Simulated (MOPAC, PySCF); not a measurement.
C₄H₆, SMILES `[C@H]12[C@H](C1)C2`, neutral singlet in the gas phase. 

Z-matrix (Å, degrees):
```
C
H 1 1.0754
C 1 1.4722 2 129.98
H 3 1.0754 1 129.98 2 0.00
C 3 1.4894 4 130.12 1 82.14
H 5 1.0839 3 116.98 4 -12.36
H 5 1.0883 6 114.43 3 -146.32
C 3 1.4894 4 130.12 1 -82.14
H 8 1.0839 3 116.98 4 12.36
H 8 1.0883 9 114.43 1 -146.32
```
Charge 0, spin multiplicity 1.

All levels are single points at this geometry (CAM-B3LYP-D3(BJ)/def2-TZVP); Pople sets use spherical d functions. Orbital energies aren't observables, and empty levels follow the basis.

HF/6-31G* in PySCF gives gap (eV) = 16.48.

Estimate the gap (eV) from each of these levels: CAM-B3LYP-D3(BJ)/def2-TZVP in PySCF; PBE-D3(BJ)/def2-TZVP in PySCF; TPSSh-D3(BJ)/def2-TZVP in PySCF; B3LYP/6-311+G** in PySCF; B3LYP/6-31G* in PySCF; BP86/6-31G* in PySCF; M06-2X/6-31G* in PySCF; PBE/6-31G* in PySCF; SVWN5/6-31G* in PySCF; HF/3-21G in PySCF; HF/STO-3G in PySCF; PM6 in MOPAC.


```csv
level,gap (eV)
CAM-B3LYP-D3(BJ)/def2-TZVP in PySCF,11.02
PBE-D3(BJ)/def2-TZVP in PySCF,6.83
TPSSh-D3(BJ)/def2-TZVP in PySCF,7.89
B3LYP/6-311+G** in PySCF,7.13
B3LYP/6-31G* in PySCF,9.44
BP86/6-31G* in PySCF,7.55
M06-2X/6-31G* in PySCF,12.09
PBE/6-31G* in PySCF,7.56
SVWN5/6-31G* in PySCF,7.46
HF/3-21G in PySCF,17.12
HF/STO-3G in PySCF,19.70
PM6 in MOPAC,11.96
```
